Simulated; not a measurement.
Basis-set extrapolation for `FC1=C=C=CS1` (PBE0-D4/def2-TZVP geometry, frozen core). Multiplicity 1, RHF reference.

```
                      def2-TZVPP   def2-QZVPP
                 HF  -648.906303  -648.927955
    MP2 correlation    -1.040293    -1.118567
CCSD(T) correlation    -1.109673      not run
```

Energies in hartree. Use E(X) = E(∞) + A·exp(−7.88·√X) for Hartree–Fock and E(X) = E(∞) + B·X^(−2.97) for correlation, with X = 3 and 4, and add CCSD(T) minus MP2 of the smaller set to the MP2 limit.

Q: What is the CCSD(T) energy at the basis-set limit?

A: HF limit: -648.927955 + (-0.021652) × 0.13774 = -648.93094. MP2 limit: -1.118567 + (-0.078274) × 0.74074 = -1.17655. Higher-order term: -1.109673 − (-1.040293) = -0.06938. Total: -650.17687 hartree, 101.0 kcal/mol below CCSD(T)/def2-TZVPP.

Wall-clock times of runs on this molecule (7 atoms): PBE0-D4/def2-TZVPP single point, 4.4 s; PBE0-D4/def2-TZVP vibrational analysis, 2.8 min. They ran on 2 threads of Arm Neoverse V1. The hosts were shared, so the times are rough. The program was a development build.
